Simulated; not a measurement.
## AlH⁻, doublet along the distance Al1-H2

Starting geometry (PBE0/def2-TZVPD stationary point for this spin):

```xyz
2

Al    0.0000    0.0000    0.0000
H     0.0000    0.0000    1.7061
```

From there H2 moves along the line of the two atoms named below, all else staying in place; atoms are numbered as listed. Energies are in kJ/mol, counted from the starting geometry at the same level. Kohn–Sham curves are unrestricted where that lies lower.

Basis aug-cc-pVDZ. Correlated methods freeze the noble-gas cores.

The highest occupied Kohn–Sham level of the anion is positive, up to +0.06 eV, so in those functionals the extra electron is held by the basis alone, which enters their differences from the reference.

Full CI is exact within this basis and frozen core; it isn't the basis-set limit.

| distance Al1-H2 (Å) | wB97M-V |
| --- | --- |
| 1.357 | 75.9 |
| 1.551 | 11.0 |
| 1.706 | 0.0 |
| 1.917 | 12.0 |
| 2.049 | 26.6 |
| 2.339 | 63.5 |
| 2.751 | 111.3 |
| 3.141 | 145.9 |
| 3.747 | 182.0 |
| 4.578 | 209.3 |
| 5.761 | 226.2 |

Q: Estimate the full CI curve in aug-cc-pVDZ from this one, knowing how wB97M-V differs from it in such a basis.

A: The computed full CI values, in kJ/mol from the starting point, and the difference of wB97M-V against them:
```
distance Al1-H2 (Å)  full CI  wB97M-V less full CI
              1.357     77.3                  -1.4
              1.551     11.4                  -0.4
              1.706      0.0                   0.0
              1.917     11.5                   0.5
              2.049     25.7                   0.9
              2.339     61.5                   2.0
              2.751    107.3                   4.0
              3.141    140.4                   5.5
              3.747    175.1                   6.9
              4.578    202.3                   7.0
              5.761    220.8                   5.4
```

The difference spans 8.4 kJ/mol and is largest, 7.0 kJ/mol, at 4.578 Å.

In so small a basis the reference is far from its limit while semilocal and hybrid functionals are nearer theirs, so the functionals' errors here hold much of the reference's basis and frozen-core error, which can add to them or hide them.

Run times: 219 timed runs behind this (inputs of 2 atoms) took 0.45 to 17 s of wall time each (median 2.2 s), on one thread of Arm Neoverse V2. Among them: PBE0/aug-cc-pVDZ (11 runs), 1.2 to 8 s each; PBE/aug-cc-pVDZ (11 runs), 2.3 to 6.5 s each; wB97M-V/aug-cc-pVDZ (11 runs), 3 to 4.8 s each. Launch command: `dft run in.yaml --threads 1 --pin off --events-out ev --progress --plain --max-ram 2393MiB`. This isn't a like-for-like benchmark. The hosts were shared, and the program was a development build.
